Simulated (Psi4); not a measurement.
# BNH3O (SMILES N[B]O): UCAM-B3LYP/cc-pCVTZ (DKH3, density fitting)

Aim: the vertical doublet–quartet gap of BNH3O at UCAM-B3LYP/cc-pCVTZ (DKH3, density fitting), from 2 runs. 

Program for the calculation: Psi4 1.11.

2 further runs of the same task are left out: 1 that didn't finish, 1 set aside as unsound or not needed.

## Step 1: Starting point

BNH3O has 6 atoms, charge 0, and is taken as a doublet. As SMILES, `N[B]O`. The coordinates come from a PBE0-D4/def2-TZVP relaxation. This is one conformer, not always the lowest.

Bond lengths: N1–B2 1.390 Å, B2–O3 1.359 Å, N1–H4 1.002 Å, N1–H5 1.010 Å, O3–H6 0.958 Å. Angles: N1–B2–O3 122.6°, B2–N1–H4 122.8°, B2–N1–H5 122.6°, B2–O3–H6 113.3°, H4–N1–H5 114.6°.

## Step 2: The energy at UCAM-B3LYP/cc-pCVTZ (DKH3, density fitting)

run.py

```python
import psi4

psi4.set_memory(1600000000)
psi4.set_num_threads(1)
psi4.core.set_output_file('run.log', False)

molecule = psi4.geometry("""
0 2
N     -0.781300     0.184600    -0.560400
B      0.032600    -0.490400     0.341500
O      1.270200    -0.047100     0.684600
H     -1.694900    -0.139800    -0.815500
H     -0.498900     1.042700    -1.012000
H      1.714300    -0.614000     1.315700
units angstrom
no_reorient
no_com
""")

psi4.set_options({
    'basis': 'cc-pCVTZ',
    'reference': 'uks',
    'relativistic': 'dkh',
    'dkh_order': 3,
})

E, wfn = psi4.energy('cam-b3lyp', return_wfn=True)
print(f'total energy {E:.8f} hartree = {E * 27.211386:.5f} eV')
for k, v in sorted(psi4.core.scalar_variables().items()):
    print(f'{k:45s} {v:18.10f}')
```

The run is started by

```console
$ python run.py
```

run.log:

```text
[...]
  Running in c1 symmetry.
[...]
  Nuclear repulsion =   61.438460054717602
[...]
  Multiplicity = 2
[...]
  Nalpha       = 12
  Nbeta        = 11
[...]
    Number of basis functions: 171
[...]
   @DF-UKS iter   1:  -156.42642394160146   -4.37326e-01   5.41398e-03 ADIIS/DIIS
[...]
   @DF-UKS iter   8:  -156.73780227324949   -2.41319e-07   9.21640e-07 DIIS
[...]
   @S^2 Observed:                7.517876268E-01
[...]
    Orbital Energies [Eh]
    ---------------------
    Alpha Occupied:
       1A    -19.221562     2A    -14.381814     3A     -6.847892
       4A     -1.108974     5A     -0.945540     6A     -0.641750
       7A     -0.576946     8A     -0.535727     9A     -0.484349
      10A     -0.442658    11A     -0.343663    12A     -0.246873
    Alpha Virtual:
      13A      0.082526    14A      0.092041    15A      0.095381
      16A      0.130630    17A      0.195522    18A      0.226380
      19A      0.239431    20A      0.249932    21A      0.356127
      22A      0.403293    23A      0.444852    24A      0.461994
      25A      0.478745    26A      0.516728    27A      0.550996
[...]
  @DF-UKS Final Energy:  -156.73780227324949
   => Energetics <=
    Nuclear Repulsion Energy =             61.4384600547176021
    One-Electron Energy =                -334.7764376779584836
    Two-Electron Energy =                 131.7115669509308873
    DFT Exchange-Correlation Energy =     -15.1113916009394931
    Empirical Dispersion Energy =           0.0000000000000000
    VV10 Nonlocal Energy =                  0.0000000000000000
    Total Energy =                       -156.7378022732494856
[...]
 Multipole Moments:
 ------------------------------------------------------------------------------------
     Multipole            Electronic (a.u.)      Nuclear  (a.u.)        Total (a.u.)
 ------------------------------------------------------------------------------------
 L = 1.  Multiply by 2.5417464519 to convert [e a0] to [Debye]
 Dipole X            :         -8.4139650            8.2694415           -0.1445235
 Dipole Y            :          2.4137735           -2.3578113            0.0559622
 Dipole Z            :         -5.3116881            5.1961799           -0.1155081
 Magnitude           :                                                    0.1932898
[...]
```

Standard output:

```text
total energy -156.73780227 hartree = -4265.05284 eV
CURRENT ENERGY                                   -156.7378022732
CURRENT REFERENCE ENERGY                         -156.7378022732
DD SOLVATION ENERGY                                 0.0000000000
DFT FUNCTIONAL TOTAL ENERGY                      -156.7378022732
DFT TOTAL ENERGY                                 -156.7378022732
DFT VV10 ENERGY                                     0.0000000000
DFT XC ENERGY                                     -15.1113916009
GRID ELECTRONS ALPHA                               12.0000031875
GRID ELECTRONS BETA                                11.0000033847
GRID ELECTRONS TOTAL                               23.0000065722
NUCLEAR REPULSION ENERGY                           61.4384600547
ONE-ELECTRON ENERGY                              -334.7764376780
PCM POLARIZATION ENERGY                             0.0000000000
PE ENERGY                                           0.0000000000
SCF ITERATION ENERGY                             -156.7378022732
SCF ITERATIONS                                      8.0000000000
SCF TOTAL ENERGY                                 -156.7378022732
TWO-ELECTRON ENERGY                               131.7115669509
XC GRID RADIAL POINTS                              75.0000000000
XC GRID SPHERICAL POINTS                          302.0000000000
XC GRID TOTAL POINTS                           130859.0000000000
```

It took 20 s on 1 thread of Intel Xeon Platinum 8175M at 2.50GHz (Skylake/Cascade Lake), shared host; peak memory 0.85 GiB.

## Step 3: The quartet, same level

input.inp

```
memory 1600 mb

molecule {
  0 4
  N     -1.47644302     0.34884344    -1.05900252
  B      0.06160507    -0.92672169     0.64534147
  O      2.40033012    -0.08900610     1.29370650
  H     -3.20289681    -0.26418371    -1.54107165
  H     -0.94278436     1.97041743    -1.91240284
  H      3.23955750    -1.16029184     2.48631266
  units bohr
  no_reorient
  no_com
}

set globals {
  basis cc-pCVTZ
  reference uks
  relativistic dkh
  dkh_order 3
}

E = energy("cam-b3lyp")
```

The run is started by

```console
$ psi4 input.inp input.out -n 1
```

input.out:

```text
[...]
  Running in c1 symmetry.
[...]
  Nuclear repulsion =   61.438460125430481
[...]
  Multiplicity = 4
[...]
  Nalpha       = 13
  Nbeta        = 10
[...]
    Number of basis functions: 171
[...]
   @DF-UKS iter   1:  -156.25992784932976   -2.70830e-01   4.28092e-03 ADIIS/DIIS
[...]
   @DF-UKS iter  10:  -156.47934276387784   -5.33561e-07   7.79995e-07 DIIS
[...]
   @S^2 Observed:                3.755965183E+00
[...]
    Orbital Energies [Eh]
    ---------------------
    Alpha Occupied:
       1A    -19.220843     2A    -14.512541     3A     -6.792693
       4A     -1.109227     5A     -1.057037     6A     -0.680769
       7A     -0.661844     8A     -0.577795     9A     -0.515721
      10A     -0.476809    11A     -0.436342    12A     -0.227670
      13A     -0.089582
    Alpha Virtual:
      14A      0.044326    15A      0.090166    16A      0.100525
      17A      0.184747    18A      0.222812    19A      0.230809
      20A      0.266903    21A      0.308689    22A      0.386420
      23A      0.415530    24A      0.457877    25A      0.458656
[...]
  @DF-UKS Final Energy:  -156.47934276387784
   => Energetics <=
    Nuclear Repulsion Energy =             61.4384601254304812
    One-Electron Energy =                -333.9003106002860477
    Two-Electron Energy =                 131.0730196457851662
    DFT Exchange-Correlation Energy =     -15.0905119348074290
    Empirical Dispersion Energy =           0.0000000000000000
    VV10 Nonlocal Energy =                  0.0000000000000000
    Total Energy =                       -156.4793427638778383
[...]
 Multipole Moments:
 ------------------------------------------------------------------------------------
     Multipole            Electronic (a.u.)      Nuclear  (a.u.)        Total (a.u.)
 ------------------------------------------------------------------------------------
 L = 1.  Multiply by 2.5417464519 to convert [e a0] to [Debye]
 Dipole X            :         -8.9147787            8.2694415           -0.6453372
 Dipole Y            :          3.1866090           -2.3578113            0.8287978
 Dipole Z            :         -6.1165946            5.1961799           -0.9204148
 Magnitude           :                                                    1.3966135
[...]
```

Wall time 23 s (1 thread of Intel Xeon Platinum 8175M at 2.50GHz (Skylake/Cascade Lake), shared host); peak memory 0.84 GiB.

## Step 4: Results

At UCAM-B3LYP/cc-pCVTZ (DKH3, density fitting):

| quantity | value |
| --- | --- |
| doublet: total energy | -156.73780 Eh |
| doublet: dipole moment | 0.49 D |
| doublet: HOMO energy (highest over α and β) | -6.72 eV |
| doublet: LUMO energy (lowest over α and β) | -0.03 eV |
| doublet: ⟨S²⟩ | 0.752 |
| quartet: total energy | -156.47934 Eh |
| quartet: dipole moment | 3.55 D |
| quartet: HOMO energy (highest over α and β) | -2.44 eV |
| quartet: ⟨S²⟩ | 3.756 |
| vertical energy of the quartet above the doublet | 7.033 eV |

In words: At this shape the quartet lies 7.03 eV (162 kcal/mol) above the doublet.
